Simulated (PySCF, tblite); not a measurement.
# C₅H₁₀: bond homolysis, part 3 of 4

tblite 0.8.0 and PySCF 2.14.0. Atoms count from 0.

## 21. Harmonic vibrations with GFN2-xTB

Job settings and geometry (Å):

```
{"job": {"kind": "ir", "xc": "GFN2-xTB", "basis": "xTB"}, "charge": 0, "multiplicity": 2}
C      1.944542    -0.423142     0.059386
C      0.736182     0.072284    -0.728103
C     -0.345601     0.587970     0.201420
C     -1.324826    -0.320819     0.795536
C     -1.792296     0.567214    -0.267230
H      2.717098    -0.786376    -0.614470
H      1.653945    -1.233148     0.723915
H      2.362927     0.380694     0.661277
H      1.044336     0.873138    -1.405867
H      0.332425    -0.744331    -1.329034
H     -0.006771     1.434539     0.798669
H     -1.661536    -0.461171     1.800160
H     -1.973338     0.152583    -1.250881
H     -2.463682     1.386992    -0.030202
```

Log:

```text
mode    cm-1     km/mol
  1      81.7      0.26
  2     204.8      0.94
  3     231.5      1.02
  4     363.9      2.17
  5     417.5      4.95
  6     606.5     19.86
  7     790.6      2.44
  8     821.9      5.46
  9     841.6      6.35
 10     936.7      6.09
 11     969.0      5.02
 12     998.2      0.85
 13    1033.9      7.37
 14    1042.9      1.88
 15    1072.6      3.98
 16    1096.0      1.87
 17    1137.1     12.91
 18    1151.9      0.74
 19    1242.3      1.50
 20    1259.1      1.13
 21    1326.2      2.37
 22    1398.5      0.97
 23    1410.6      1.36
 24    1463.2      0.84
 25    1483.8      0.01
 26    1499.4      2.98
 27    1505.3      1.87
 28    2943.5     32.37
 29    2957.8     54.75
 30    2987.3     26.40
 31    2995.6     50.71
 32    3031.7     52.16
 33    3034.7     43.26
 34    3038.6     30.47
 35    3042.5     29.62
 36    3152.2     47.14
ZPE 320.423  H(298)-E 338.765  G(298)-E 243.193 kJ/mol  S 320.55 J/(mol K)
```

Hardware: 1 thread of AMD EPYC, shared host.

Which atoms move in the most intense modes:

```csv
cm⁻¹,km/mol,atoms
2944,32.4,H10 89 %
2958,54.8,H8 87 %
2996,50.7,H13 88 %
3032,52.2,"H7 53 %, H5 35 %"
3035,43.3,"H5 54 %, H7 32 %"
3039,30.5,H12 90 %
3042,29.6,H6 85 %
3152,47.1,H11 92 %
```

## 22. Relaxing the molecule at PBE0-D3(BJ)/def2-SVP

This step treats C5H9 radical, labelled `CC[C@@H]1[CH]C1` (the label fixes atoms and charge, not where charge and spin sit).

Settings changed since step 21:

```diff
@@ -1,2 +1,2 @@
-{"job": {"kind": "ir", "xc": "GFN2-xTB", "basis": "xTB"}, "charge": 0, "multiplicity": 2}
+{"job": {"xc": "PBE0", "basis": "def2-SVP", "d3": "d3bj", "grid": 1, "kind": "geom"}, "charge": 0, "multiplicity": 2}
 C      1.944542    -0.423142     0.059386
```

Log:

```text
step   0  E = -195.47278751  max force = 0.015391
step   1  E = -195.47432810  max force = 0.002897
step   2  E = -195.47435999  max force = 0.000269
step   3  E = -195.47436025  max force = 0.000177
optimisation converged
```

Wall time 58 s (1 thread of AMD EPYC, shared host).

Step by step:

```csv
step,energy from step 0 (eV),largest force component (eV/Å)
0,0.0000,0.7914
1,-0.0419,0.1490
2,-0.0428,0.0138
3,-0.0428,0.0091
```

Close pairs (by a distance rule), those that changed most:

```csv
bond,before (Å),after (Å),change (Å)
C3–H11,1.069,1.090,+0.021
C4–H12,1.083,1.098,+0.016
C0–H7,1.088,1.102,+0.014
C0–H6,1.087,1.101,+0.014
C0–H5,1.088,1.101,+0.013
C1–H9,1.091,1.103,+0.012
C4–H13,1.086,1.097,+0.011
C2–H10,1.090,1.101,+0.011
```

The end geometry stands in the next job.

```csv
at the end point,value
point group (found at 0.08 Å tolerance),C1
"rotational constants (GHz, main isotopes)","12.972, 3.150, 2.837"
dipole moment (D),0.52
⟨S²⟩,0.754
```

## 23. Single point (C5H9 radical, CC[C@@H]1[CH]C1): B3LYP-D3(BJ)/def2-TZVP

Geometry: PBE0-D3(BJ)/def2-SVP.

Job settings and geometry (Å):

```
{"job": {"kind": "sp", "xc": "B3LYP", "basis": "def2-TZVP", "d3": "d3bj", "grid": 2}, "charge": 0, "multiplicity": 2}
C      1.949909    -0.439908     0.079822
C      0.751465     0.067253    -0.707537
C     -0.352443     0.595590     0.184562
C     -1.347915    -0.303532     0.775908
C     -1.796956     0.587793    -0.296193
H      2.741271    -0.815914    -0.586513
H      1.658026    -1.258874     0.755596
H      2.389099     0.359088     0.698536
H      1.064692     0.865389    -1.402764
H      0.343383    -0.744894    -1.332304
H     -0.047012     1.456906     0.798098
H     -1.695607    -0.482297     1.793685
H     -1.982331     0.162781    -1.291859
H     -2.450676     1.435705    -0.056130
```

Log:

```text
coarse grid: 11016 points
cycle   1  E = -195.8921443814  dE =  4.325e-01  |g| = 2.993e-01  |ddm| = 1.837e+00
cycle   2  E = -195.8704985491  dE =  2.165e-02  |g| = 3.696e-01  |ddm| = 5.927e-01
cycle   3  E = -195.9432812250  dE = -7.278e-02  |g| = 2.844e-02  |ddm| = 3.880e-01
cycle   4  E = -195.9434991233  dE = -2.179e-04  |g| = 2.352e-02  |ddm| = 4.374e-02
cycle   5  E = -195.9437718645  dE = -2.727e-04  |g| = 4.433e-03  |ddm| = 1.827e-02
cycle   6  E = -195.9437852143  dE = -1.335e-05  |g| = 1.097e-03  |ddm| = 6.704e-03
cycle   7  E = -195.9437865671  dE = -1.353e-06  |g| = 6.646e-04  |ddm| = 2.195e-03
final grid: 104392 points
cycle   8  E = -195.9361200181  dE = -5.176e-05  |g| = 4.111e-03  |ddm| = 4.357e-02
cycle   9  E = -195.9361153854  dE =  4.633e-06  |g| = 5.060e-03  |ddm| = 7.444e-03
cycle  10  E = -195.9361284827  dE = -1.310e-05  |g| = 3.547e-04  |ddm| = 4.186e-03
cycle  11  E = -195.9361285274  dE = -4.475e-08  |g| = 2.002e-04  |ddm| = 4.216e-04
cycle  12  E = -195.9361285464  dE = -1.901e-08  |g| = 3.753e-05  |ddm| = 1.569e-04
cycle  13  E = -195.9361285472  dE = -7.833e-10  |g| = 9.030e-06  |ddm| = 6.344e-05
converged SCF energy = -195.9361285472
```

Run time: 38 s. Hardware: 1 thread of AMD EPYC, shared host.

## 24. Optimising the geometry with GFN2-xTB

This step treats C5H9 radical, labelled `[CH2]CC1CC1` (the label fixes atoms and charge, not where charge and spin sit).

Job settings and geometry (Å):

```
{"job": {"kind": "relax", "xc": "GFN2-xTB", "basis": "xTB"}, "charge": 0, "multiplicity": 2}
C      1.974800    -0.431600     0.050400
C      0.732700     0.082700    -0.734600
C     -0.348400     0.550800     0.191700
C     -1.341900    -0.404600     0.759300
C     -1.794000     0.545200    -0.264400
H      1.679000    -1.262300     0.713100
H      2.387100     0.377200     0.673600
H      1.051900     0.898000    -1.390000
H      0.360600    -0.738500    -1.358400
H     -0.091600     1.392300     0.843800
H     -1.242200    -1.475200     0.489500
H     -1.688700    -0.273600     1.807200
H     -2.007000     0.158000    -1.259400
H     -2.436000     1.372600     0.011300
```

Log:

```text
step      E/eV     max force
  0    -412.64686    2.912
  1    -412.84428    1.833
  2    -412.92287    0.843
  3    -412.95913    0.748
  4    -412.99514    0.258
  5    -413.00171    0.242
  6    -413.00513    0.150
  7    -413.00839    0.137
  8    -413.01124    0.126
  9    -413.01434    0.152
 10    -413.01788    0.147
 11    -413.02177    0.158
 12    -413.02520    0.122
 13    -413.02758    0.106
 14    -413.02909    0.099
 15    -413.03024    0.073
 16    -413.03123    0.090
 17    -413.03210    0.090
 18    -413.03294    0.079
 19    -413.03376    0.083
 20    -413.03447    0.067
 21    -413.03497    0.062
 22    -413.03537    0.063
 23    -413.03585    0.060
 24    -413.03647    0.078
 25    -413.03717    0.073
 26    -413.03778    0.057
 27    -413.03823    0.053
 28    -413.03861    0.049
 29    -413.03893    0.057
 30    -413.03917    0.038
 31    -413.03933    0.028
 32    -413.03943    0.027
 33    -413.03951    0.023
 34    -413.03957    0.018
 35    -413.03960    0.013
 36    -413.03963    0.010
 37    -413.03964    0.008
```

Relaxation path: (not every step is listed)

```csv
step,energy from step 0 (eV),largest force (eV/Å)
0,0.0000,2.9119
1,-0.1974,1.8330
2,-0.2760,0.8427
3,-0.3123,0.7479
4,-0.3483,0.2581
5,-0.3548,0.2420
6,-0.3583,0.1502
7,-0.3615,0.1371
8,-0.3644,0.1257
10,-0.3710,0.1465
12,-0.3783,0.1217
14,-0.3822,0.0991
16,-0.3844,0.0899
18,-0.3861,0.0787
20,-0.3876,0.0667
22,-0.3885,0.0627
24,-0.3896,0.0784
26,-0.3909,0.0565
28,-0.3918,0.0493
30,-0.3923,0.0376
32,-0.3926,0.0267
33,-0.3927,0.0229
34,-0.3927,0.0182
35,-0.3927,0.0134
36,-0.3928,0.0102
37,-0.3928,0.0081
```

Close pairs (by a distance rule), those that changed most:

```csv
bond,before (Å),after (Å),change (Å)
C0–C1,1.557,1.473,-0.084
C1–C2,1.499,1.531,+0.032
C3–H11,1.112,1.079,-0.032
C3–C4,1.468,1.500,+0.032
C0–H5,1.103,1.073,-0.030
C3–H10,1.109,1.079,-0.029
C0–H6,1.101,1.073,-0.028
C2–C4,1.516,1.499,-0.017
```

The final coordinates are the input of the step that follows.

## 25. Infrared spectrum with GFN2-xTB

Job settings and geometry (Å):

```
{"job": {"kind": "ir", "xc": "GFN2-xTB", "basis": "xTB"}, "charge": 0, "multiplicity": 2}
C      1.870696    -0.379163     0.160806
C      0.740039     0.088442    -0.659025
C     -0.412370     0.580533     0.220518
C     -1.389757    -0.402418     0.783197
C     -1.817013     0.542212    -0.300402
H      1.860145    -1.365766     0.581876
H      2.609329     0.313130     0.515498
H      1.050187     0.915648    -1.304366
H      0.361845    -0.723661    -1.285463
H     -0.138938     1.419963     0.848268
H     -1.266742    -1.443239     0.525049
H     -1.766157    -0.247077     1.782860
H     -1.981408     0.139080    -1.288418
H     -2.483600     1.353093    -0.047196
```

Log:

```text
mode    cm-1     km/mol
  1      75.1      0.01
  2      90.1      0.07
  3     220.9      0.55
  4     356.4      0.08
  5     396.8     13.40
  6     534.5     40.93
  7     793.0      0.36
  8     793.7      4.38
  9     840.7      0.30
 10     862.2      1.70
 11     958.5      3.01
 12     993.2      5.97
 13    1046.2      0.18
 14    1069.4      0.68
 15    1079.1      1.13
 16    1106.3      0.08
 17    1129.7      2.85
 18    1145.0      2.90
 19    1155.5      0.04
 20    1234.0      1.30
 21    1247.3      2.26
 22    1277.2      1.55
 23    1375.4      7.04
 24    1403.3      2.42
 25    1440.4      0.05
 26    1470.8      0.32
 27    1490.2      1.51
 28    2944.6     43.80
 29    2953.8     30.74
 30    3043.3     31.61
 31    3084.3     24.32
 32    3087.8      5.13
 33    3090.1     29.41
 34    3107.2     74.87
 35    3131.7     25.48
 36    3171.4     42.72
ZPE 318.203  H(298)-E 337.440  G(298)-E 239.847 kJ/mol  S 327.33 J/(mol K)
```

The strongest bands and the atoms that carry them (share of the mass-weighted mode):

```csv
cm⁻¹,km/mol,atoms
534,40.9,"C0 37 %, H5 25 %, H6 24 %"
2945,43.8,H7 93 %
2954,30.7,H8 93 %
3043,31.6,H9 90 %
3090,29.4,"H10 57 %, H11 31 %"
3107,74.9,"H10 29 %, H11 24 %, H12 20 %, H13 15 %"
3132,25.5,"H5 48 %, H6 48 %"
3171,42.7,"H6 45 %, H5 45 %, C0 10 %"
```

## 26. Geometry optimisation at PBE0-D3(BJ)/def2-SVP

This step treats C5H9 radical, labelled `[CH2]CC1CC1` (the label fixes atoms and charge, not where charge and spin sit).

Settings changed since step 25:

```diff
@@ -1,2 +1,2 @@
-{"job": {"kind": "ir", "xc": "GFN2-xTB", "basis": "xTB"}, "charge": 0, "multiplicity": 2}
+{"job": {"xc": "PBE0", "basis": "def2-SVP", "d3": "d3bj", "grid": 1, "kind": "geom"}, "charge": 0, "multiplicity": 2}
 C      1.870696    -0.379163     0.160806
```

Log:

```text
step   0  E = -195.48135182  max force = 0.013484
step   1  E = -195.48316248  max force = 0.002974
step   2  E = -195.48320018  max force = 0.000266
step   3  E = -195.48321599  max force = 0.000803
step   4  E = -195.48328473  max force = 0.002434
step   5  E = -195.48361985  max force = 0.006645
step   6  E = -195.48007568  max force = 0.020321
step   7  E = -195.48340980  max force = 0.011279
step   8  E = -195.48401685  max force = 0.001674
step   9  E = -195.48410716  max force = 0.001190
step  10  E = -195.48413842  max force = 0.000788
step  11  E = -195.48414230  max force = 0.000461
step  12  E = -195.48414508  max force = 0.000070
optimisation converged
```

Run time: 3.1 min. Hardware: 1 thread of AMD EPYC, shared host.

Along the way: (the energy doesn't fall at every step)

```csv
step,energy from step 0 (eV),largest force component (eV/Å)
0,0.0000,0.6934
1,-0.0493,0.1529
2,-0.0503,0.0137
3,-0.0507,0.0413
4,-0.0526,0.1252
5,-0.0617,0.3417
6,0.0347,1.0449
7,-0.0560,0.5800
8,-0.0725,0.0861
9,-0.0750,0.0612
10,-0.0758,0.0405
11,-0.0759,0.0237
12,-0.0760,0.0036
```

Distances of close pairs at the start and the end, largest changes first:

```csv
bond,before (Å),after (Å),change (Å)
C0–H5,1.073,1.093,+0.021
C1–C2,1.531,1.511,-0.020
C0–H6,1.073,1.093,+0.020
C1–H8,1.093,1.112,+0.019
C3–H10,1.079,1.094,+0.015
C4–H12,1.080,1.094,+0.015
C3–H11,1.079,1.093,+0.014
C4–H13,1.080,1.093,+0.013
```

The end geometry stands in the next job.

```csv
at the end point,value
point group (found at 0.08 Å tolerance),C1
"rotational constants (GHz, main isotopes)","12.447, 3.265, 2.909"
dipole moment (D),0.20
⟨S²⟩,0.755
```

## 27. Single point (C₅H₉ radical, [CH2]CC1CC1): B3LYP-D3(BJ)/def2-TZVP

Geometry: PBE0-D3(BJ)/def2-SVP.

Job settings and geometry (Å):

```
{"job": {"kind": "sp", "xc": "B3LYP", "basis": "def2-TZVP", "d3": "d3bj", "grid": 2}, "charge": 0, "multiplicity": 2}
C      1.844296    -0.308922     0.544733
C      0.833827     0.288596    -0.365063
C     -0.506466     0.526334     0.290193
C     -1.501679    -0.591773     0.399749
C     -1.761630     0.560314    -0.527898
H      1.531879    -0.975085     1.353525
H      2.913036    -0.220260     0.335289
H      1.217024     1.235006    -0.788809
H      0.676654    -0.369076    -1.248418
H     -0.468739     1.214798     1.141907
H     -1.233334    -1.554852    -0.045475
H     -2.101100    -0.673514     1.310203
H     -1.671757     0.380664    -1.603561
H     -2.539956     1.279538    -0.260130
```

Log:

```text
coarse grid: 11016 points
cycle   1  E = -195.9055576658  dE =  4.195e-01  |g| = 2.898e-01  |ddm| = 1.842e+00
cycle   2  E = -195.8854137201  dE =  2.014e-02  |g| = 3.579e-01  |ddm| = 5.934e-01
cycle   3  E = -195.9535092891  dE = -6.810e-02  |g| = 2.899e-02  |ddm| = 3.738e-01
cycle   4  E = -195.9537785529  dE = -2.693e-04  |g| = 1.992e-02  |ddm| = 4.222e-02
cycle   5  E = -195.9539684231  dE = -1.899e-04  |g| = 4.477e-03  |ddm| = 1.532e-02
cycle   6  E = -195.9539797323  dE = -1.131e-05  |g| = 1.347e-03  |ddm| = 5.710e-03
cycle   7  E = -195.9539808811  dE = -1.149e-06  |g| = 8.356e-04  |ddm| = 2.215e-03
final grid: 104392 points
cycle   8  E = -195.9467339296  dE = -5.644e-05  |g| = 4.126e-03  |ddm| = 4.138e-02
cycle   9  E = -195.9467288353  dE =  5.094e-06  |g| = 5.162e-03  |ddm| = 8.477e-03
cycle  10  E = -195.9467426887  dE = -1.385e-05  |g| = 3.903e-04  |ddm| = 4.625e-03
cycle  11  E = -195.9467427445  dE = -5.585e-08  |g| = 1.977e-04  |ddm| = 4.401e-04
cycle  12  E = -195.9467427630  dE = -1.849e-08  |g| = 3.629e-05  |ddm| = 1.567e-04
cycle  13  E = -195.9467427637  dE = -6.881e-10  |g| = 1.143e-05  |ddm| = 4.334e-05
converged SCF energy = -195.9467427637
```

Wall time 32 s (1 thread of AMD EPYC, shared host); peak memory 0.74 GiB.

## 28. Relaxing the molecule at PBE0-D3(BJ)/def2-SVP

This step treats CH₃ radical, labelled `[CH3]` (the label fixes atoms and charge, not where charge and spin sit).

Job settings and geometry (Å):

```
{"job": {"xc": "PBE0", "basis": "def2-SVP", "d3": "d3bj", "grid": 1, "kind": "geom"}, "charge": 0, "multiplicity": 2}
C      2.201531    -0.519814     0.198311
H      2.683516    -0.748954    -0.726140
H      1.611975    -1.261635     0.690138
H      2.310482     0.449624     0.631899
```

Log:

```text
step   0  E = -39.75285066  max force = 0.015486
step   1  E = -39.75392771  max force = 0.000682
step   2  E = -39.75393001  max force = 0.000041
optimisation converged
```

It took 1.7 s on 1 thread of AMD EPYC, shared host.

Step by step:

```csv
step,energy from step 0 (eV),largest force component (eV/Å)
0,0.0000,0.7963
1,-0.0293,0.0351
2,-0.0294,0.0021
```

Distances of close pairs at the start and the end, largest changes first:

```csv
bond,before (Å),after (Å),change (Å)
C0–H1,1.067,1.090,+0.023
C0–H3,1.068,1.090,+0.023
C0–H2,1.068,1.090,+0.023
```

Where it ended (Å):

```xyz
4

C     2.20161   -0.52011    0.19841
H     2.69333   -0.75401   -0.74630
H     1.59873   -1.27692    0.70118
H     2.31328    0.47030    0.64068
```

```csv
at the end point,value
point group (found at 0.08 Å tolerance),D3h
"rotational constants (GHz, main isotopes)","281.2, 281.2, 140.6"
dipole moment (D),0.00
⟨S²⟩,0.754
```

## 29. Relaxing the molecule with GFN2-xTB

This step treats C₄H₇ radical, labelled `[CH2]C1CC1` (the label fixes atoms and charge, not where charge and spin sit).

Job settings and geometry (Å):

```
{"job": {"kind": "relax", "xc": "GFN2-xTB", "basis": "xTB"}, "charge": 0, "multiplicity": 2}
C      0.759600     0.067900    -0.716900
C     -0.376600     0.567000     0.165500
C     -1.322000    -0.426900     0.783100
C     -1.793200     0.563600    -0.296300
H      1.037200     0.885100    -1.383700
H      0.340600    -0.733400    -1.365900
H     -0.081800     1.400800     0.827500
H     -1.223800    -1.462200     0.501400
H     -1.671200    -0.273700     1.806100
H     -2.005200     0.152900    -1.270700
H     -2.450300     1.370500     0.013300
```

Log:

```text
step      E/eV     max force
  0    -326.56431    3.610
  1    -326.82592    2.164
  2    -326.97074    0.874
  3    -327.02190    0.701
  4    -327.05247    0.560
  5    -327.06732    0.511
  6    -327.08013    0.342
  7    -327.08705    0.217
  8    -327.09474    0.231
  9    -327.10438    0.360
 10    -327.11614    0.417
 11    -327.12739    0.323
 12    -327.13740    0.285
 13    -327.14679    0.290
 14    -327.15514    0.327
 15    -327.16064    0.225
 16    -327.16417    0.150
 17    -327.16686    0.172
 18    -327.16977    0.193
 19    -327.17329    0.146
 20    -327.17547    0.108
 21    -327.17706    0.112
 22    -327.17852    0.102
 23    -327.17946    0.073
 24    -327.18014    0.076
 25    -327.18095    0.092
 26    -327.18213    0.108
 27    -327.18342    0.110
 28    -327.18439    0.076
 29    -327.18508    0.080
 30    -327.18587    0.080
 31    -327.18700    0.121
 32    -327.18830    0.130
 33    -327.18939    0.098
 34    -327.19018    0.074
 35    -327.19074    0.065
 36    -327.19115    0.090
 37    -327.19153    0.047
 38    -327.19184    0.033
 39    -327.19198    0.035
 40    -327.19218    0.032
 41    -327.19231    0.030
 42    -327.19241    0.022
 43    -327.19246    0.015
 44    -327.19248    0.014
 45    -327.19250    0.013
 46    -327.19253    0.016
 47    -327.19257    0.017
 48    -327.19261    0.019
 49    -327.19264    0.013
 50    -327.19265    0.010
 51    -327.19266    0.009
```

Hardware: 1 thread of AMD EPYC, shared host.

Along the way: (not every step is listed)

```csv
step,energy from step 0 (eV),largest force (eV/Å)
0,0.0000,3.6099
1,-0.2616,2.1643
2,-0.4064,0.8744
3,-0.4576,0.7008
4,-0.4882,0.5599
5,-0.5030,0.5109
6,-0.5158,0.3419
7,-0.5227,0.2167
8,-0.5304,0.2314
11,-0.5631,0.3235
14,-0.5908,0.3274
17,-0.6026,0.1724
20,-0.6112,0.1076
23,-0.6152,0.0734
26,-0.6178,0.1075
29,-0.6208,0.0799
32,-0.6240,0.1296
35,-0.6264,0.0650
38,-0.6275,0.0329
41,-0.6280,0.0302
44,-0.6282,0.0139
46,-0.6282,0.0159
47,-0.6283,0.0172
48,-0.6283,0.0190
49,-0.6283,0.0134
50,-0.6283,0.0102
51,-0.6284,0.0086
```

Distances of close pairs at the start and the end, largest changes first:

```csv
bond,before (Å),after (Å),change (Å)
C0–C1,1.523,1.431,-0.092
C2–C3,1.539,1.485,-0.054
C0–H5,1.113,1.073,-0.040
C1–C3,1.490,1.528,+0.038
C1–C2,1.504,1.528,+0.023
C1–H6,1.105,1.083,-0.021
C0–H4,1.091,1.071,-0.019
C2–H8,1.092,1.079,-0.013
```

The next job starts from the end point, and lists it.

(Continued in part 4 of 4.)
